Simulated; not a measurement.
Input (revPBE/def2-TZVPD):

Input:
```yaml
crystal:
  periodic: [false, false, false]
  atoms:
    - {symbol: N, position_ang: [-0.02699966, 0.15274597, -1.17841921]}
    - {symbol: N, position_ang: [0.06098592, -0.33245251, -0.09505232]}
    - {symbol: O, position_ang: [-0.02973799, 0.15724322, 1.11428760]}
basis:
  gaussian:
    orbitals: def2-TZVPD
hamiltonian:
  xc: {name: revPBE}
total_charge: -1
magnetization: {spin_polarized: true, initial_magnetization: 1}
output: {forces: true}
```

Output:

```
Functional definition: revPBE
integrals: 0.02 GiB planned
542 factors; their error is unknown
mean field: 0.31 GiB planned
mean field evaluation 1: about -5022.4833 eV, gradient 3.1e1 eV
mean field evaluation 2: about -4982.7339 eV, gradient 9.9e1 eV
mean field evaluation 4: about -5025.3199 eV, gradient 1.5e1 eV
mean field evaluation 8: about -5026.0832 eV, gradient 8.4e-2 eV
mean field evaluation 16: about -5026.0782 eV, gradient 2.0e-4 eV
mean field -5026.07819106 eV, -184.7049667232 hartree, gradient 3.1e-5 eV, S^2 0.752657; 0 other end points of the search recorded, 0 dependent functions left out
the calculation of the forces begins
reference -5026.07823535 eV, -184.7049683510 hartree; 12, 11 occupied and 102, 103 virtual orbitals, 542 factors
Total energy: -5026.07823535 eV, -184.7049683510 hartree
Atom 0 at    -0.027000     0.152746    -1.178419 Å, force    -0.046839     0.260636    -1.090775 eV/Å
Atom 1 at     0.060986    -0.332453    -0.095052 Å, force     0.051905    -0.285709     0.524704 eV/Å
Atom 2 at    -0.029738     0.157243     1.114288 Å, force    -0.005066     0.025074     0.566071 eV/Å
Dipole moment:     0.021208    -0.115688    -0.016015 e Å
```
